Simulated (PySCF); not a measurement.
# First-order multiplets

Geometry:
| atom | x (Å) | y (Å) | z (Å) |
| --- | --- | --- | --- |
| C1 | 1.972 | -0.295 | -0.305 |
| C2 | 0.837 | -0.408 | 0.061 |
| C3 | -0.570 | -0.417 | 0.438 |
| N4 | -1.319 | 0.742 | -0.035 |
| H5 | 2.976 | -0.238 | -0.604 |
| H6 | -0.651 | -0.449 | 1.530 |
| H7 | -1.046 | -1.317 | 0.031 |
| H8 | -1.275 | 0.795 | -1.048 |
| H9 | -0.910 | 1.595 | 0.333 |

PySCF 2.14.0 with density-fitted response routines calculation with shielding tensors at PBE0/pcSseg-1 (GIAO), couplings computed with B3LYP/pcJ-1 and geometry: GFN2-xTB; no solvent, equivalent nuclei averaged, single conformer, non-relativistic Hamiltonian.

Scale: ¹³C and ¹H vs TMS (reference shieldings calculated alike).

Spectrometer: 800 MHz for ¹H. First-order analysis; couplings under 1 Hz (under 4 Hz in carbon signals) are ignored, and nearly equal couplings are merged; the smaller ones broaden or split the lines further.

(1) What pattern does C2 show in the proton-coupled ¹³C spectrum?

(2) What pattern does C3 show in the proton-coupled ¹³C spectrum?

(3) What pattern does H5 show (¹H)?

(4) What pattern does H6/H7 show (¹H)?

Answers

(1) A doublet of triplets at δ 90.9: 50.9 Hz to H5 (1 × ¹H, 2 bonds away), 6.8 Hz to H6/H7 (2 × ¹H, 2 bonds away). Lines in Hz from the centre (relative intensity): +32.2 (1), +25.4 (2), +18.6 (1), -18.6 (1), -25.4 (2), -32.2 (1). The outer lines are 64.5 Hz apart, the sum of the couplings kept, or 0.321 ppm at this field.

(2) A triplet at δ 35.6: 146.6 Hz to H6/H7 (2 × ¹H, 1 bond away). Lines in Hz from the centre (relative intensity): +146.6 (1), +0.0 (2), -146.6 (1). The outer lines are 293.2 Hz apart, the sum of the couplings kept, or 1.458 ppm at this field.

(3) A triplet at δ 1.74: 3.3 Hz to H6/H7 (2 × ¹H, 4 bonds away). Lines in Hz from the centre (relative intensity): +3.3 (1), +0.0 (2), -3.3 (1). The outer lines are 6.6 Hz apart, the sum of the couplings kept, or 0.008 ppm at this field.

(4) A doublet at δ 3.53: 3.3 Hz to H5 (1 × ¹H, 4 bonds away). Lines in Hz from the centre (relative intensity): +1.6 (1), -1.6 (1). The outer lines are 3.3 Hz apart, the sum of the couplings kept, or 0.004 ppm at this field.

OH and NH positions are those of a molecule without intermolecular hydrogen bonds; in solution they move with solvent, concentration and temperature, and exchange usually removes their couplings.

Wall-clock times with 9 atoms in the input: PBE0/pcSseg-1 NMR shielding, 14 s; B3LYP/pcJ-1 indirect spin-spin coupling, 31 s. They ran on one thread (processor not recorded). Each time covers all that its run computed.
